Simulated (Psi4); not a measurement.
**B3LYP/6-311+G(d,p) run of C2H2N2 (SMILES [H]/N=C/C#N)**

Aim: the energy change on altering one bond length of C2H2N2 at B3LYP/6-311+G**, from 2 runs. 

Program for the calculation: Psi4 1.11.

2 further runs of the same task are left out: 2 set aside as unsound or not needed.

### 1 Starting point

The species is C2H2N2 (6 atoms), meant as a singlet with charge 0. SMILES: `[H]/N=C/C#N`. The coordinates come from a GFN2-xTB relaxation.

Bond lengths: N1–C2 1.145 Å, C2–C3 1.425 Å, C3–N4 1.256 Å, C3–H5 1.101 Å, N4–H6 1.017 Å. Angles: N1–C2–C3 177.4°, C2–C3–N4 120.5°, C2–C3–H5 112.8°, N4–C3–H5 126.8°, C3–N4–H6 115.9°.

### 2 The energy at B3LYP/6-311+G(d,p)

File c2h2n2.inp:

```
memory 1600 mb

molecule system {
  0 1
  N      1.30101975    -3.68082744     2.17732354
  C      0.76460209    -1.85828108     1.14368115
  C      0.21384141     0.44996269    -0.12986198
  N     -1.93007178     0.81938525    -1.07674705
  H      1.82991629     1.75893818    -0.15801890
  H     -2.17930776     2.51082241    -1.95635787
  units au
  symmetry c1
  no_reorient
  no_com
}

set basis 6-311+G**
set reference rks
set puream true
set e_convergence 1e-09
set d_convergence 1e-08
set scf_type pk
set dft_radial_points 99
set dft_spherical_points 590

E, wfn = energy("b3lyp", return_wfn=True)
```

Command:

```
$ psi4 -i c2h2n2.inp -o c2h2n2.out -n 1
```

c2h2n2.out:

```text
[...]
  Running in c1 symmetry.
[...]
  Nuclear repulsion =   90.977759880673560
[...]
  Multiplicity = 1
[...]
  Nalpha       = 14
  Nbeta        = 14
[...]
    Number of basis functions: 100
[...]
   @RKS iter   1:  -186.63724863454931   -4.51864e-01   7.97170e-03 ADIIS/DIIS
[...]
   @RKS iter  12:  -186.92199079767758   -1.84741e-12   1.61808e-09 DIIS
[...]
    Orbital Energies [Eh]
    ---------------------
    Doubly Occupied:
       1A    -14.356772     2A    -14.342680     3A    -10.285217
       4A    -10.230647     5A     -0.972345     6A     -0.936335
       7A     -0.731087     8A     -0.569075     9A     -0.532797
      10A     -0.427342    11A     -0.394327    12A     -0.370301
      13A     -0.348465    14A     -0.317340
[...]
  @RKS Final Energy:  -186.92199079767758
   => Energetics <=
    Nuclear Repulsion Energy =             90.9777598806735597
    One-Electron Energy =                -431.4194017913160337
    Two-Electron Energy =                 174.0247984617398060
    DFT Exchange-Correlation Energy =     -20.5051473487749085
    Empirical Dispersion Energy =           0.0000000000000000
    VV10 Nonlocal Energy =                  0.0000000000000000
    Total Energy =                       -186.9219907976775801
[...]
 Multipole Moments:
 ------------------------------------------------------------------------------------
     Multipole            Electronic (a.u.)      Nuclear  (a.u.)        Total (a.u.)
 ------------------------------------------------------------------------------------
 L = 1.  Multiply by 2.5417464519 to convert [e a0] to [Debye]
 Dipole X            :         -0.8524706            1.1179053            0.2654347
 Dipole Y            :         25.7477299          -24.2102451            1.5374848
 Dipole Z            :        -12.2908520           11.6725737           -0.6182784
 Magnitude           :                                                    1.6782679
[...]
```

Wall time 13 s (1 thread of Intel Xeon 6975P-C (Granite Rapids), shared host); peak memory 0.69 GiB.

### 3 The distorted shape: energy and forces at B3LYP/6-311+G(d,p)

File input.json:

```json
{
 "schema_name": "qcschema_input",
 "schema_version": 1,
 "molecule": {
  "schema_name": "qcschema_molecule",
  "schema_version": 2,
  "symbols": ["N", "C", "C", "N", "H", "H"],
  "geometry": [1.37579432, -4.18827938, 2.44121813, 0.83937666, -2.36573302, 1.40757573, 0.28861598, -0.05748925, 0.1340326, -1.8552972, 0.31193331, -0.81285246, 1.90469087, 1.25148624, 0.10587569, -2.17930776, 2.51082241, -1.95635787],
  "molecular_charge": 0,
  "molecular_multiplicity": 1,
  "fix_symmetry": "c1",
  "fix_com": true,
  "fix_orientation": true
 },
 "driver": "gradient",
 "model": {
  "method": "b3lyp",
  "basis": "6-311+G**"
 },
 "keywords": {
  "puream": true,
  "e_convergence": 1e-09,
  "d_convergence": 1e-08,
  "scf_type": "pk",
  "dft_radial_points": 99,
  "dft_spherical_points": 590,
  "scf_properties": ["WIBERG_LOWDIN_INDICES", "DIPOLE", "QUADRUPOLE"]
 }
}
```

Command:

```
$ psi4 --qcschema input.json -n 1 --memory 1600MB
```

stdout:

```text
[...]
  Running in c1 symmetry.
[...]
  Nuclear repulsion =   89.799730704444300
[...]
  Multiplicity = 1
[...]
  Nalpha       = 14
  Nbeta        = 14
[...]
    Number of basis functions: 100
[...]
   @RKS iter   1:  -186.57337271493401   -4.85028e-01   7.92963e-03 DIIS/ADIIS
[...]
   @RKS iter  12:  -186.88267235832029   -3.49587e-12   2.39266e-09 DIIS
[...]
    Orbital Energies [Eh]
    ---------------------
    Doubly Occupied:
       1A    -14.379818     2A    -14.344249     3A    -10.283787
       4A    -10.233633     5A     -0.964670     6A     -0.933778
       7A     -0.714101     8A     -0.556320     9A     -0.495730
      10A     -0.427712    11A     -0.395477    12A     -0.371582
      13A     -0.348278    14A     -0.314098
[...]
  @RKS Final Energy:  -186.88267235832029
   => Energetics <=
    Nuclear Repulsion Energy =             89.7997307044443005
    One-Electron Energy =                -429.1424263948006228
    Two-Electron Energy =                 172.8857634916438712
    DFT Exchange-Correlation Energy =     -20.4257401596078303
    Empirical Dispersion Energy =           0.0000000000000000
    VV10 Nonlocal Energy =                  0.0000000000000000
    Total Energy =                       -186.8826723583202920
[...]
 Multipole Moments:
 ------------------------------------------------------------------------------------
     Multipole            Electronic (a.u.)      Nuclear  (a.u.)        Total (a.u.)
 ------------------------------------------------------------------------------------
 L = 1.  Multiply by 2.5417464519 to convert [e a0] to [Debye]
 Dipole X            :         -2.8626740            3.1368188            0.2741448
 Dipole Y            :         39.4293498          -37.9114475            1.5179023
 Dipole Z            :        -19.4037522           18.7977275           -0.6060247
 Magnitude           :                                                    1.6572413
 L = 2.  Multiply by 1.3450342976 to convert [e a0^2] to [Debye ang]
 Quadrupole XX       :        -69.0177060           50.4489078          -18.5687982
 Quadrupole XY       :         60.1256833          -59.4887406            0.6369427
[...]
  -Total Gradient:
     Atom            X                  Y                   Z
    ------   -----------------  -----------------  -----------------
       1       -0.006295821740     0.018789561910    -0.011066299477
       2        0.007029123512    -0.005252880263     0.005103391358
       3       -0.021775330538    -0.023136700692     0.002930209559
       4        0.040180520606    -0.075647971922     0.049783657144
       5        0.003883847917     0.000306630859     0.001216732185
       6       -0.023020262784     0.084940985961    -0.047966717456
[...]
```

The result, in JSON:

```text
{
 "driver": "gradient",
 "model": {
  "method": "b3lyp",
  "basis": "6-311+G**"
 },
 "success": true,
 "return_result": [-0.0062958217396144045, 0.018789561910298236, -0.011066299476710506, 0.007029123512377264, -0.005252880262722026, 0.005103391357542342, -0.02177533053795916, -0.02313670069219642, 0.002930209559313418, 0.040180520606247105, -0.07564797192239517, 0.04978365714398569, 0.0038838479171940665, 0.0003066308592190592, 0.001216732184832943, -0.023020262784441747, 0.0849409859609593, -0.047966717455953226],
 "properties": {
  "calcinfo_nbasis": 100,
  "calcinfo_nmo": 100,
  "calcinfo_nalpha": 14,
  "calcinfo_nbeta": 14,
  "calcinfo_natom": 6,
  "nuclear_repulsion_energy": 89.7997307044443,
  "return_energy": -186.8826723583203,
  "return_gradient": [-0.0062958217396144045, 0.018789561910298236, -0.011066299476710506, 0.007029123512377264, -0.005252880262722026, 0.005103391357542342, -0.02177533053795916, -0.02313670069219642, 0.002930209559313418, 0.040180520606247105, -0.07564797192239517, 0.04978365714398569, 0.0038838479171940665, 0.0003066308592190592, 0.001216732184832943, -0.023020262784441747, 0.0849409859609593, -0.047966717455953226],
  "scf_one_electron_energy": -429.1424263948006,
  "scf_two_electron_energy": 172.88576349164387,
  "scf_xc_energy": -20.42574015960783,
  "scf_dipole_moment": [0.2741447834783588, 1.5179023286975095, -0.6060247391605316],
  "scf_total_energy": -186.8826723583203,
  "scf_total_gradient": [-0.0062958217396144045, 0.018789561910298236, -0.011066299476710506, 0.007029123512377264, -0.005252880262722026, 0.005103391357542342, -0.02177533053795916, -0.02313670069219642, 0.002930209559313418, 0.040180520606247105, -0.07564797192239517, 0.04978365714398569, 0.0038838479171940665, 0.0003066308592190592, 0.001216732184832943, -0.023020262784441747, 0.0849409859609593, -0.047966717455953226],
  "scf_iterations": 12
 }
}
```

Wall time 16 s (1 thread of Intel Xeon 6975P-C (Granite Rapids), shared host); peak memory 0.69 GiB.

### 4 Outcome

At B3LYP/6-311+G**:

| quantity | value |
| --- | --- |
| first shape: total energy | -186.92199 Eh |
| first shape: dipole moment | 4.27 D |
| first shape: HOMO energy | -8.64 eV |
| first shape: LUMO energy | -2.60 eV |
| first shape: HOMO–LUMO gap | 6.03 eV |
| distorted shape: total energy | -186.88267 Eh |
| distorted shape: dipole moment | 4.21 D |
| distorted shape: HOMO energy | -8.55 eV |
| distorted shape: LUMO energy | -2.55 eV |
| distorted shape: HOMO–LUMO gap | 6.00 eV |
| distorted shape: largest force on an atom | 5.154 eV/Å |
| energy change with the N4–H6 bond stretched from 1.017 to 1.323 Å | 1.070 eV |

In words: With the N4–H6 bond stretched from 1.017 to 1.323 Å the energy rises by 1.07 eV (25 kcal/mol). The first shape isn't relaxed at this level, so the change isn't measured from a minimum.
